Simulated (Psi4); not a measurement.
**CHF3 (trifluoromethane) at DLPNO-MP2/def2-TZVP (density fitting, density fitting for correlation, pno convergence very_tight, sweep point 4)**

What is the energy change on altering one bond length of CHF3 (trifluoromethane) at DLPNO-MP2/def2-TZVP (density fitting, density fitting for correlation, pno convergence very_tight, sweep point 4)? 

Program for the calculation: Psi4 1.11.

### Step 1. The structure to begin with

CHF3 has 5 atoms, charge 0, and is taken as a singlet. As SMILES, `FC(F)F`. Geometry: relaxed at PBE0-D4/def2-TZVP.

Bond lengths: F1–C2 1.331 Å, C2–F3 1.331 Å, C2–F4 1.331 Å, C2–H5 1.093 Å. Angles: F1–C2–F3 108.5°, F1–C2–F4 108.5°, F3–C2–F4 108.5°, F1–C2–H5 110.4°, F3–C2–H5 110.4°, F4–C2–H5 110.4°.

### Step 2. The energy at DLPNO-MP2/def2-TZVP (density fitting, density fitting for correlation, pno convergence very_tight, sweep point 4)

Input file calc.in:

```
memory 1.6 GB

molecule m {
  0 1
  F     -1.26356537    -0.62304270     2.03937354
  C      0.03684966     0.10650496     0.01288793
  F      1.97920466    -1.46221338    -0.29757517
  F     -1.45994571    -0.06631049    -2.00201365
  H      0.70745677     2.04508051     0.24730846
  units au
  symmetry c1
}

set {
  puream          true
  scf_type        df
  num_frozen_docc 4
  pno_convergence very_tight
}

energy('dlpno-mp2/def2-TZVP')
```

Command:

```console
psi4 -i calc.in -o calc.out -n 1
```

calc.out:

```text
[...]
  Running in c1 symmetry.
[...]
  Nuclear repulsion =  133.952934405460724
[...]
  Multiplicity = 1
[...]
  Nalpha       = 17
  Nbeta        = 17
[...]
    Number of basis functions: 130
[...]
   @DF-RHF iter   1:  -336.84212887168701   -5.05521e-01   3.71979e-03 DIIS/ADIIS
[...]
    Orbital Energies [Eh]
    ---------------------
    Doubly Occupied:
       1A    -26.342358     2A    -26.342356     3A    -26.342328
       4A    -11.506195     5A     -1.736929     6A     -1.641353
       7A     -1.641350     8A     -0.990909     9A     -0.849598
      10A     -0.828586    11A     -0.828586    12A     -0.714120
      13A     -0.714120    14A     -0.671050    15A     -0.671049
      16A     -0.654475    17A     -0.596681
[...]
  @DF-RHF Final Energy:  -336.92530778172278
   => Energetics <=
    Nuclear Repulsion Energy =            133.9529344054607236
    One-Electron Energy =                -735.6123986045502079
    Two-Electron Energy =                 264.7341564173667052
    Total Energy =                       -336.9253077817227791
[...]
 Multipole Moments:
 ------------------------------------------------------------------------------------
     Multipole            Electronic (a.u.)      Nuclear  (a.u.)        Total (a.u.)
 ------------------------------------------------------------------------------------
 L = 1.  Multiply by 2.5417464519 to convert [e a0] to [Debye]
 Dipole X            :         -0.3053825            0.5367396            0.2313571
 Dipole Y            :         -0.8828086            1.5515684            0.6687598
 Dipole Z            :         -0.1067353            0.1876370            0.0809017
 Magnitude           :                                                    0.7122576
[...]
  @LMP2 iter   4:  -0.903421815796 -9.455e-07  5.656e-07
[...]
```

It took 11 s on 1 thread of Intel Xeon at 2.70GHz, shared host; peak memory 0.63 GiB.

### Step 3. The distorted shape, same level

Input file job.inp:

```
memory 1600 MB

molecule geom {
  F     -0.51515446    -0.53663309     3.04684134
  C      0.78526057     0.19291458     1.02035573
  F      2.72761557    -1.37580377     0.70989263
  F     -1.45994571    -0.06631049    -2.00201365
  H      1.45586768     2.13149013     1.25477626
  units au
  symmetry c1
}

set globals {
  puream          true
  scf_type        df
  num_frozen_docc 4
  pno_convergence very_tight
}

e, wfn = energy('dlpno-mp2/def2-TZVP', return_wfn=True)
```

Command:

```console
psi4 -i job.inp -o job.out -n 1
```

job.out:

```text
[...]
  Running in c1 symmetry.
[...]
  Nuclear repulsion =  117.994277228863851
[...]
  Multiplicity = 1
[...]
  Nalpha       = 17
  Nbeta        = 17
[...]
    Number of basis functions: 130
[...]
   @DF-RHF iter   1:  -336.61538677698218   -9.52126e-01   4.80188e-03 DIIS/ADIIS
[...]
    Orbital Energies [Eh]
    ---------------------
    Doubly Occupied:
       1A    -26.409587     2A    -26.409565     3A    -26.236610
       4A    -11.584493     5A     -1.761628     6A     -1.694382
       7A     -1.459685     8A     -1.027189     9A     -0.872165
      10A     -0.852039    11A     -0.811305    12A     -0.742710
      13A     -0.719607    14A     -0.691850    15A     -0.568464
      16A     -0.568316    17A     -0.528201
[...]
  @DF-RHF Final Energy:  -336.78394341726994
   => Energetics <=
    Nuclear Repulsion Energy =            117.9942772288638508
    One-Electron Energy =                -703.6808499647931967
    Two-Electron Energy =                 248.9026293186593648
    Total Energy =                       -336.7839434172699384
[...]
 Multipole Moments:
 ------------------------------------------------------------------------------------
     Multipole            Electronic (a.u.)      Nuclear  (a.u.)        Total (a.u.)
 ------------------------------------------------------------------------------------
 L = 1.  Multiply by 2.5417464519 to convert [e a0] to [Debye]
 Dipole X            :          0.3304061            0.7069251            1.0373312
 Dipole Y            :         -0.8848577            1.5712176            0.6863599
 Dipole Z            :          0.7762226            0.4167309            1.1929536
 Magnitude           :                                                    1.7234512
[...]
  @LMP2 iter   5:  -0.935889595392 -5.215e-07  9.718e-07
[...]
```

Run time: 14 s. Hardware: 1 thread of Intel Xeon at 2.70GHz, shared host; peak memory 0.62 GiB.

### Step 4. Results

Level: DLPNO-MP2/def2-TZVP (density fitting, density fitting for correlation, pno convergence very_tight, sweep point 4), 4 core orbitals frozen.

| quantity | value |
| --- | --- |
| first shape: total energy | -337.82873 Eh |
| first shape: HOMO energy (Hartree–Fock orbitals) | -16.24 eV |
| first shape: LUMO energy (Hartree–Fock orbitals) | 4.55 eV |
| first shape: HOMO–LUMO gap (Hartree–Fock orbitals) | 20.79 eV |
| first shape: correlation energy (4 core orbitals frozen) | -903.4 mEh |
| distorted shape: total energy | -337.71983 Eh |
| distorted shape: HOMO energy (Hartree–Fock orbitals) | -14.37 eV |
| distorted shape: LUMO energy (Hartree–Fock orbitals) | 1.02 eV |
| distorted shape: HOMO–LUMO gap (Hartree–Fock orbitals) | 15.39 eV |
| distorted shape: correlation energy (4 core orbitals frozen) | -935.9 mEh |
| energy change with the C2–F4 bond stretched from 1.331 to 1.997 Å | 2.963 eV |

**Reading.** With the C2–F4 bond stretched from 1.331 to 1.997 Å the energy rises by 2.96 eV (286 kJ/mol). The first shape isn't relaxed at this level, so the change isn't measured from a minimum.
